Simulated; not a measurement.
Input file:

```yaml
crystal:
  periodic: [false, false, false]
  atoms:
    - {symbol: Na, position_ang: [0.000000, 0.000000, 0.000000]}
    - {symbol: H, position_ang: [0.000000, 0.000000, -6.347798]}
    - {symbol: H, position_ang: [0.000000, 0.000000, 6.347798]}
basis:
  gaussian: {orbitals: "6-31++G**"}
total_charge: 1
magnetization: {spin_polarized: true, initial_magnetization: 2}
correlation: {method: bccd, electrons: outside_noble_gas, diis_vectors: 1}
accuracy: high
output: {forces: true}
```

```sh
$ dft run in.yaml --threads 1 --pin off --events-out ev --progress --plain --max-ram 2393MiB
```

The program prints:

```
522 factors; integrals over basis functions are off by at most 3.7e-9 eV
mean field evaluation 1: about -4426.0526 eV, gradient 1.9e0 eV
mean field evaluation 2: about -4426.0526 eV, gradient 1.9e0 eV
mean field evaluation 4: about -4426.1202 eV, gradient 3.6e-2 eV
mean field evaluation 8: about -4426.1202 eV, gradient 4.7e-9 eV
mean field -4426.12018302 eV, -162.6569165940 hartree, gradient 1.8e-8 eV, S^2 2.000000; 0 other end points of the search recorded, 0 dependent functions left out
5 core orbitals not correlated: weight in the atoms' cores, before any rotation towards them, 1.000 or more for the frozen orbitals, at most 0.000 for the correlated occupied ones
reference -4426.12018302 eV, -162.6569165940 hartree; 2, 0 occupied and 28, 30 virtual orbitals, 522 factors
second order -0.00000002 eV of doubles, -0.00000000 eV of singles
cycle   1  -0.00000003 eV  change   -4.8e-9 eV  update   3.3e-6
cycle   2  -0.00000003 eV  change   -1.3e-9 eV  update   7.2e-7
cycle   3  -0.00000003 eV  change  -2.6e-12 eV  update   1.9e-8
cycle   4  -0.00000003 eV  change   2.6e-13 eV  update   4.9e-9
cycle   5  -0.00000003 eV  change   2.6e-13 eV  update  4.4e-10
cycle   6  -0.00000003 eV  change   6.9e-14 eV  update  8.7e-11
cycle   7  -0.00000003 eV  change   4.5e-15 eV  update  1.2e-11
the calculation of the forces begins
mean field evaluation 16: about -4426.1202 eV, gradient 1.8e-8 eV
Total energy: -4426.12018305 eV, -162.6569165951 hartree
Atom 0 at     0.000000     0.000000     0.000000 Å, force     0.000000    -0.000000     0.000000 eV/Å
Atom 1 at     0.000000     0.000000    -6.347798 Å, force     0.000000     0.000000     0.000454 eV/Å
Atom 2 at     0.000000     0.000000     6.347798 Å, force    -0.000000     0.000000    -0.000454 eV/Å
Dipole moment:    -0.000000    -0.000000     0.000000 e Å
```

Forces (eV/Å):
```
Na  0.000 0.000 0.000
H   0.000 0.000 0.000
H   0.000 0.000 0.000
```

Ran on 1 thread of INTEL XEON PLATINUM 8581C, shared host: 0.87 s wall, 0.31 GiB peak host memory.

Hardware: one thread of Intel Xeon Platinum 8581C. The machine was shared with other jobs. The program was a development build.
